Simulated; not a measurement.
C$_{4}$H$_{7}$FS (`CC(=S)C(C)F`), relaxed with RKS PBE-D4/def2-SVP from a rough embedded geometry. The force threshold is 0.03 eV/Å; the program also tests the step.

Total charge 0; spin multiplicity 1.

Start:

```xyz
13

C     1.190    0.779    1.109
C     0.525    0.797   -0.249
S     1.362    1.438   -1.529
C    -0.838    0.228   -0.502
C    -0.758   -1.324   -0.601
F    -1.653    0.443    0.636
H     1.395   -0.304    1.326
H     2.080    1.322    1.140
H     0.411    1.118    1.858
H    -1.374    0.649   -1.304
H    -1.798   -1.727   -0.719
H    -0.174   -1.581   -1.477
H    -0.368   -1.837    0.310
```

```tsv
step	energy (eV)	largest force (eV/Å)	largest move (Å)
1	-17792.3411	3.713	0.000
2	-17792.6630	0.883	0.101
3	-17792.6999	0.431	0.081
4	-17792.7140	0.122	0.084
5	-17792.7220	0.100	0.044
6	-17792.7290	0.142	0.097
7	-17792.7330	0.187	0.086
8	-17792.7363	0.154	0.059
9	-17792.7391	0.046	0.072
10 (rejected)	-17792.7387	0.110	0.036
11	-17792.7396	0.040	0.017
12	-17792.7397	0.085	0.042
13	-17792.7401	0.018	0.014
```

End:

```xyz
13

C     1.115    0.925    1.161
C     0.601    0.677   -0.223
S     1.455    0.974   -1.592
C    -0.804    0.094   -0.312
C    -0.801   -1.353   -0.798
F    -1.431    0.147    0.939
H     1.076   -0.013    1.758
H     2.146    1.320    1.138
H     0.441    1.631    1.692
H    -1.398    0.728   -1.009
H    -1.838   -1.737   -0.834
H    -0.353   -1.404   -1.809
H    -0.209   -1.989   -0.111
```

Run time 26 s (2 threads of an AMD EPYC 7R13 on a shared host); peak host memory 0.23 GiB.
